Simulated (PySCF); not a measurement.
Telling isomers of C4H5NO apart by NMR

Non-relativistic Hamiltonian, gas phase, one averaged value for each set of equivalent atoms, one conformer. σ from GIAO-PBE0/pcSseg-1; B3LYP/pcJ-1 coupling constants (spin–dipole term left out of most H,H and C,H couplings); structure optimised with GFN2-xTB; PySCF 2.14.

Shifts are taken against calculated references (same method and geometry level): 1H, 13C vs TMS. Multiplet labels drop J under 1 Hz and among equivalent protons, and merge close values. Unscaled 3J(H,H) run several per cent high. Vicinal couplings that depend on rotamer populations or ring flexing (ring, CH–CH, X–H and H–F types) are those of the one conformer. Acid and N–H amide carbonyl carbons lie up to 10 ppm further downfield in solution (hydrogen bonding). Shifts are as computed. Against solution values, carbons near 30 ppm lie about +3 ppm off and those near 130 ppm about +5 ppm. Of 1211 compounds with measured shifts, 218 miss one by over three times the rms of a fit or turn the order of signals round; such compounds aren't used in these exercises. OH and NH positions are gas-phase values without hydrogen bonding to other molecules.

(1) Tabulate the signals of `Cc1ncco1`, `O=CNC1C=C1`, `Nc1ccoc1` and their relative energies.

(2) What is the quickest way to tell O=CNC1C=C1 from Nc1ccoc1?

(3) What is the quickest way to tell Cc1ncco1 from Nc1ccoc1?

(4) What is the quickest way to tell Cc1ncco1 from O=CNC1C=C1?

Answers

(1) 
| SMILES | carbon types | δC | δH | E rel. (kcal/mol) |
| --- | --- | --- | --- | --- |
| Cc1ncco1 | 1×C 2×CH 1×CH3 | 166.0, 144.3, 135.1, 16.5 | 7.67 (d, 1H), 7.26 (d, 1H), 2.60 (s, 3H) | 0.0 |
| O=CNC1C=C1 | 4×CH | 160.8, 127.1, 26.2 | 8.23 (d, 1H), 7.66 (d, 2H), 4.42 (dt, 1H), 3.60 (br, 1H) | 47.3 |
| Nc1ccoc1 | 1×C 3×CH | 146.8, 141.8, 128.0, 109.7 | 7.24 (t, 1H), 7.17 (d, 1H), 6.22 (d, 1H), 2.78 (br s, 2H) | 12.9 |

Energies are electronic energies at PBE0/pcSseg-1 on these geometries, without zero-point or thermal terms, each for the one conformer computed, which needn't be the lowest.

(2) Count the carbon signals: 3 against 4. The first has a three-membered-ring carbon (CH) at 26.2 ppm, the second an aromatic carbon bearing nitrogen (C) at 141.8 ppm. Their most deshielded carbons lie at 160.8 and 146.8 ppm. In the proton spectra the most deshielded non-exchanging signals are 8.23 (d, J = 1.8 Hz, 1H) and 7.24 (t, J = 2.0 Hz, 1H).

(3) Both give the same number of carbon signals, but DEPT or the intensities differ. The first has a methyl carbon on an aromatic ring (CH3) at 16.5 ppm, the second an aromatic CH at 109.7 ppm. Their most deshielded carbons lie at 166.0 and 146.8 ppm. In the proton spectra the most deshielded non-exchanging signals are 7.67 (d, J = 1.2 Hz, 1H) and 7.24 (t, J = 2.0 Hz, 1H).

(4) Count the carbon signals: 4 against 3. The first has a substituted aromatic carbon next to the ring oxygen (C) at 166.0 ppm, the second a three-membered-ring carbon (CH) at 26.2 ppm. Their most deshielded carbons lie at 166.0 and 160.8 ppm. In the proton spectra the most deshielded non-exchanging signals are 7.67 (d, J = 1.2 Hz, 1H) and 8.23 (d, J = 1.8 Hz, 1H).

Wall times with 11 atoms in the input: PBE0/pcSseg-1 NMR shielding (3 runs), 11 to 13 s each; B3LYP/pcJ-1 indirect spin-spin coupling (3 runs), 22 to 23 s each. They ran on one thread of Intel Xeon Platinum 8375C (where recorded). The times give a sense of scale, and aren't a controlled comparison. Some hosts were shared with other jobs, which can slow a run.
